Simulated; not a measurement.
Stretching the N1–H2 bond in NH (multiplicity 3 held). Energies count from the point at 1.042 Å.


Restricted levels (R-, RO-) in cc, def2 and unpolarised 6-31G sets keep to the state of the molecule at rest. Unrestricted levels (U-) break spin symmetry where that is lower. Active spaces are followed from rest. Full CI gives the lowest state of the spin. Levels need not reach the same state.

Cores are frozen in the correlated methods.

Codes used: unnamed code (Gaussian orbitals). Values without a source in brackets are computed.

```
level                                  energy at R = 4.168 Å (kcal/mol)
-------------------------------------  --------------------------------
RO-HF/cc-pVDZ                                                    216.95
RO-MP2/cc-pVDZ                                                    94.77
U-MP2/cc-pVDZ                                                       [?]
RO-SCS-MP2/cc-pVDZ                                                71.45
U-SCS-MP2/cc-pVDZ                                                 70.74
U-CCSD(T)/cc-pVDZ                                                 71.32
FIC-NEVPT4(SD) on CASSCF(6,5)/cc-pVDZ                             70.84
FIC-MRCISD+Q on CASSCF(6,5)/cc-pVDZ                               71.02
FCI/cc-pVDZ                                                       71.50
```

Complete the blanks.


- U-MP2/cc-pVDZ, energy at R = 4.168 Å (kcal/mol): 68.49

Doubts at one or more of the structures used: a restricted determinant that unrestricted orbitals would lower (RO-HF/cc-pVDZ, RO-MP2/cc-pVDZ, RO-SCS-MP2/cc-pVDZ); a spin-contaminated determinant (U-MP2/cc-pVDZ, U-SCS-MP2/cc-pVDZ, U-CCSD(T)/cc-pVDZ).

The program is a first-principles code.
